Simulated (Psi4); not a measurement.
# BH3SO (SMILES OBS): TPSS/aug-cc-pVTZ (density fitting, sweep point 11)

Aim: the vertical ionisation energy of BH3SO at TPSS/aug-cc-pVTZ (density fitting, sweep point 11), from 2 runs. Input form: a Python script.

The results are computed with Psi4 1.11.

**1. The structure to begin with**

BH3SO has 6 atoms, charge 0, and is taken as a singlet. SMILES: `OBS`. The shape is that of a PBE0-D4/def2-TZVP optimisation. This is one conformer, not always the lowest.

Bond lengths: O1–B2 1.351 Å, B2–S3 1.813 Å, O1–H4 0.961 Å, B2–H5 1.193 Å, S3–H6 1.340 Å. Angles: O1–B2–S3 121.4°, O1–B2–H5 118.0°, S3–B2–H5 120.6°, B2–O1–H4 115.3°, B2–S3–H6 96.0°.

**2. A single-point energy at TPSS/aug-cc-pVTZ (density fitting, sweep point 11)**

Input file calc.py:

```python
import psi4

psi4.set_memory(1600000000)
psi4.set_num_threads(1)
psi4.core.set_output_file('output.dat', False)

mol = psi4.geometry("""
O     -2.08701353    -0.17083124    -1.89312763
B      0.10317905     0.32068652    -0.67671093
S      0.63664873    -0.74171750     2.53620143
H     -3.31287887    -1.10945821    -0.93617032
H      1.68998207     1.48078939    -1.77993304
H      2.97008255     0.22034207     2.74974048
units au
symmetry c1
""")

psi4.set_options({
    'basis': 'aug-cc-pVTZ',
    'puream': True,
    'scf_type': 'df',
    'dft_radial_points': 99,
    'dft_spherical_points': 590,
})

e_tot, wfn = psi4.energy("tpss", molecule=mol, return_wfn=True)
print('E =', round(e_tot, 9))
```

Launch:

```console
$ python calc.py
```

output.dat:

```text
[...]
  Running in c1 symmetry.
[...]
  Nuclear repulsion =   88.768868558049263
[...]
  Multiplicity = 1
[...]
  Nalpha       = 16
  Nbeta        = 16
[...]
    Number of basis functions: 211
[...]
   @DF-RKS iter   1:  -499.92752508418391   -1.79853e-01   4.12349e-03 DIIS/ADIIS
[...]
   @DF-RKS iter   9:  -500.24174349834055   -4.38241e-07   3.93925e-07 DIIS
[...]
    Orbital Energies [Eh]
    ---------------------
    Doubly Occupied:
       1A    -88.389441     2A    -18.920233     3A     -7.749440
       4A     -6.634406     5A     -5.730304     6A     -5.725528
       7A     -5.723046     8A     -0.981669     9A     -0.692900
      10A     -0.535170    11A     -0.429184    12A     -0.386107
      13A     -0.344372    14A     -0.343182    15A     -0.283007
      16A     -0.249739
[...]
  @DF-RKS Final Energy:  -500.24174349834055
   => Energetics <=
    Nuclear Repulsion Energy =             88.7688685580492631
    One-Electron Energy =                -864.8246373791812402
    Two-Electron Energy =                 315.3381638427852067
    DFT Exchange-Correlation Energy =     -39.5241385199937412
    Empirical Dispersion Energy =           0.0000000000000000
    VV10 Nonlocal Energy =                  0.0000000000000000
    Total Energy =                       -500.2417434983405542
[...]
 Multipole Moments:
 ------------------------------------------------------------------------------------
     Multipole            Electronic (a.u.)      Nuclear  (a.u.)        Total (a.u.)
 ------------------------------------------------------------------------------------
 L = 1.  Multiply by 2.5417464519 to convert [e a0] to [Debye]
 Dipole X            :         -0.8590585            0.7897433           -0.0693152
 Dipole Y            :         -0.6029696            0.4809352           -0.1220344
 Dipole Z            :          0.5355415           -0.3111451            0.2243964
 Magnitude           :                                                    0.2646710
[...]
```

The script printed:

```text
E = -500.241743498
```

Run time: 51 s. Hardware: 1 thread of Intel Xeon 6975P-C (Granite Rapids), shared host; peak memory 1.4 GiB.

**3. The doublet cation at the same level**

Input file job.py:

```python
import psi4

psi4.set_memory('1600 MB')
psi4.set_num_threads(1)
psi4.set_output_file('bh3os.out', False)

m = psi4.geometry("""
1 2
O     -2.08701353    -0.17083124    -1.89312763
B      0.10317905     0.32068652    -0.67671093
S      0.63664873    -0.74171750     2.53620143
H     -3.31287887    -1.10945821    -0.93617032
H      1.68998207     1.48078939    -1.77993304
H      2.97008255     0.22034207     2.74974048
units au
symmetry c1
""")

psi4.set_options({
    'basis': 'aug-cc-pVTZ',
    'reference': 'uks',
    'puream': True,
    'scf_type': 'df',
    'dft_radial_points': 99,
    'dft_spherical_points': 590,
    'maxiter': 150,
})

e, wfn = psi4.energy('tpss', molecule=m, return_wfn=True)
print(f'total energy {e:.8f} hartree = {e * 27.211386:.5f} eV')
```

Launch:

```console
$ python job.py
```

bh3os.out:

```text
[...]
  Running in c1 symmetry.
[...]
  Nuclear repulsion =   88.768868558049263
[...]
  Multiplicity = 2
[...]
  Nalpha       = 16
  Nbeta        = 15
[...]
    Number of basis functions: 211
[...]
   @DF-UKS iter   1:  -499.59516834139538    1.52504e-01   3.81063e-03 DIIS/ADIIS
[...]
   @DF-UKS iter  10:  -499.86586356893997   -2.80552e-07   7.56039e-07 DIIS
[...]
   @S^2 Observed:                7.571683169E-01
[...]
    Orbital Energies [Eh]
    ---------------------
    Alpha Occupied:
       1A    -88.727572     2A    -19.176976     3A     -8.083691
       4A     -6.881444     5A     -6.069296     6A     -6.060473
       7A     -6.055590     8A     -1.229076     9A     -1.008314
      10A     -0.771588    11A     -0.705882    12A     -0.643474
      13A     -0.607422    14A     -0.595216    15A     -0.565305
      16A     -0.534450
    Alpha Virtual:
      17A     -0.280610    18A     -0.266830    19A     -0.187605
      20A     -0.181487    21A     -0.153235    22A     -0.129874
      23A     -0.128830    24A     -0.118041    25A     -0.097134
[...]
  @DF-UKS Final Energy:  -499.86586356893997
   => Energetics <=
    Nuclear Repulsion Energy =             88.7688685580492631
    One-Electron Energy =                -855.7728725538747767
    Two-Electron Energy =                 306.3612018458209150
    DFT Exchange-Correlation Energy =     -39.2230614189353659
    Empirical Dispersion Energy =           0.0000000000000000
    VV10 Nonlocal Energy =                  0.0000000000000000
    Total Energy =                       -499.8658635689399716
[...]
 Multipole Moments:
 ------------------------------------------------------------------------------------
     Multipole            Electronic (a.u.)      Nuclear  (a.u.)        Total (a.u.)
 ------------------------------------------------------------------------------------
 L = 1.  Multiply by 2.5417464519 to convert [e a0] to [Debye]
 Dipole X            :         -0.4208187            0.7897433            0.3689246
 Dipole Y            :         -0.6393401            0.4809352           -0.1584049
 Dipole Z            :          1.1113861           -0.3111451            0.8002410
 Magnitude           :                                                    0.8953117
[...]
```

Standard output:

```text
total energy -499.86586357 hartree = -13602.04296 eV
```

Wall time 91 s (1 thread of Intel Xeon 6975P-C (Granite Rapids), shared host); peak memory 1.4 GiB.

**4. Summary of results**

At TPSS/aug-cc-pVTZ (density fitting, sweep point 11):

| quantity | value |
| --- | --- |
| singlet BH3SO: total energy | -500.24174 Eh |
| singlet BH3SO: dipole moment | 0.67 D |
| singlet BH3SO: HOMO energy | -6.80 eV |
| singlet BH3SO: LUMO energy | -0.95 eV |
| singlet BH3SO: HOMO–LUMO gap | 5.85 eV |
| doublet cation: total energy | -499.86586 Eh |
| doublet cation: HOMO energy (highest over α and β) | -14.43 eV |
| doublet cation: LUMO energy (lowest over α and β) | -13.61 eV |
| doublet cation: ⟨S²⟩ | 0.757 |
| vertical ionisation energy (to the doublet cation) | 10.228 eV |

**Reading.** The vertical ionisation energy comes to 10.23 eV (236 kcal/mol). The negative HOMO energy of the first species, 6.80 eV, lies 3.43 eV below that difference.
